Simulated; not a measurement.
## Ca2In: from a trial structure to a relaxed crystal

Computed with DFT PBE, scalar-relativistic, plane waves, PAW. Cutoff 420 eV, Γ-centred k mesh, Gaussian smearing, no spin polarisation in the final step.

Ca2In was placed on the cuprite structure type (Pn-3m, No. 224), with In in place of O, Ca in place of Cu, at a guessed volume.

```
Ca In
1.0
     5.92177    0.00000    0.00000
     0.00000    5.92177    0.00000
     0.00000    0.00000    5.92177
Ca In
4 2
Direct
  0.25000 0.25000 0.25000
  0.25000 0.75000 0.75000
  0.75000 0.75000 0.25000
  0.75000 0.25000 0.75000
  0.00000 0.00000 0.00000
  0.50000 0.50000 0.50000
```

Cell and atoms relax at zero pressure; the relaxation can't lower the symmetry of the start. After a coarse first stage the cell is made exact in the group found at 0.06 Å.

The zero of energy is the elements' standard structures at the same level; no fitted shifts are applied.

Q: What does it relax into?

A: It keeps Pn-3m (No. 224). The result has the cuprite structure. Conventional cell: a = 6.841 Å. Ca has 2 In at 2.96 Å; In is coordinated by 4 Ca at 2.96 Å.

Space group Pn-3m:1 (No. 224). a = 6.841 Å, b = 6.841 Å, c = 6.841 Å, α = 90.00°, β = 90.00°, γ = 90.00°
```csv
atom,site,symmetry,x,y,z
Ca,4b,.-3m,0.2500,0.2500,0.2500
In,2a,-43m,0.0000,0.0000,0.0000
```

Q: What are its volume, energy, density and gap?

A: The volume per atom is 53.35 Å³, the density is 2.02 g/cm³ and the energy over the elements is 0.39 eV/atom. The gap on the 6×6×6 mesh is 0 eV (a metal).

The final run used a 6×6×6 mesh on its 6-atom cell and 0.10 eV smearing. The k mesh leaves about 4 meV/atom of noise in metals. Symmetry constrained the relaxation, so the result can be a saddle point. The steps took of the order of 80 core-seconds in all.

Cost: 3 runs of about 1.4 core-minutes in all, on Intel Xeon 6975P-C (Granite Rapids) (shared hosts).